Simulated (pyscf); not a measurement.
Multi-bond step: `[OH][SiH3]` + `[OH][In]([Cl])[Cl]` → `[OH][SiH2][O][In]([Cl])[Cl]` + `[H][H]`

Gas phase, singlet surface, charge 0. Bonds broken: O1–H5, In2–O6, Si7–H9. Bonds formed: O1–In2, H5–H9, O6–Si7. Optimised with ωB97X-D3(BJ)/def2-SVP in PySCF.

Transition state (Å):

```xyz
11

O     -0.5714    -0.3251     1.0043
In    -1.9568    -0.9591    -0.4260
Cl    -1.3185    -2.7981    -1.6791
Cl    -4.1759    -0.5025     0.0644
H      0.1518     0.0667     1.8709
O     -0.9602     0.8377    -1.0790
Si     0.0862     1.1466     0.3994
H     -1.1705     1.5178    -1.7264
H      0.8030     0.9161     2.0112
H      1.4106     1.1693    -0.2610
H     -0.4809     2.4619     0.7812
```

One imaginary mode, 1542i cm⁻¹; descent along it reached the two sides named, in the forms told below.

```tsv
bond	change	reactant side (Å)	saddle	product side
O1–H5	breaks	0.964	1.195	2.583
In2–O6	breaks	2.059	2.156	2.293
Si7–H9	breaks	1.519	1.779	3.2
O1–In2	forms	2.158	2.090	2.047
H5–H9	forms	2.319	1.079	0.761
O6–Si7	forms	2.079	1.837	1.747
```

Electronic energies relative to the separated reactants (kcal/mol):

```json
[
 {"level": "ωB97X-D3(BJ)/def2-TZVP", "barrier": "1.0", "reaction energy": "-36.0", "reverse barrier": "37.0"},
 {"level": "PBE/def2-TZVP", "barrier": "5.3", "reaction energy": "-26.2", "reverse barrier": "31.5"},
 {"level": "r²SCAN/def2-TZVP", "barrier": "1.3", "reaction energy": "-32.5", "reverse barrier": "33.8"},
 {"level": "B3LYP-D3(BJ)/def2-TZVP", "barrier": "6.0", "reaction energy": "-30.7", "reverse barrier": "36.7"},
 {"level": "PBE0-D3(BJ)/def2-TZVP", "barrier": "2.3", "reaction energy": "-30.1", "reverse barrier": "32.4"},
 {"level": "M06-2X/def2-TZVP", "barrier": "0.8", "reaction energy": "-36.8", "reverse barrier": "37.6"},
 {"level": "ωB97M-D3(BJ)/def2-TZVP", "barrier": "4.9", "reaction energy": "-31.2", "reverse barrier": "36.1"},
 {"level": "HF/def2-TZVP", "barrier": "21.2", "reaction energy": "-29.4", "reverse barrier": "50.6"}
]
```

With ωB97M-D3(BJ)/def2-TZVP energies and thermal terms (ideal gas, 1 atm, RRHO with modes under 100 cm⁻¹ raised to 100, one conformer, R ln 2 for chiral ones without a mode under 150 cm⁻¹), in kcal/mol:

| T (K) | ΔH‡ | ΔG‡ | ΔH | ΔG |
|---|---|---|---|---|
| 298 | 3.2 | 16.8 | -33.6 | -29.0 |
| 600 | 3.5 | 30.6 | -32.4 | -24.8 |
| 900 | 4.1 | 44.0 | -31.6 | -21.1 |
| 1200 | 4.9 | 57.2 | -30.9 | -17.8 |

On the reactant side the descent ends in an adduct with a In–O, O–Si contact, 23.1 kcal/mol under the separated species and 24.1 kcal/mol under the saddle at ωB97X-D3(BJ)/def2-TZVP. On the product side the descent ends in H₂ lying beside the ring-closed HO–SiH₂–O–In(Cl)–Cl, 1.1 kcal/mol under the separated species and 38.1 kcal/mol under the saddle at ωB97X-D3(BJ)/def2-TZVP. What is counted as formed (In–O, O–Si) is already present as a longer contact in the reactant adduct; forming that adduct is a step of its own. What is counted as broken (In–O) persists as a longer contact inside the indium product, also once H₂ has left, so the reaction energies don't include its full breaking. At the saddle there is also a short H–Si contact that neither side keeps. HO–SiH₂–O–In(Cl)–Cl is closed into a four-membered ring by a dative In–O contact, which brings In and Si close across the ring. This is the saddle that the search found; another between the same sides may lie lower. Elements past Kr carry the def2 core potentials, without spin-orbit coupling.
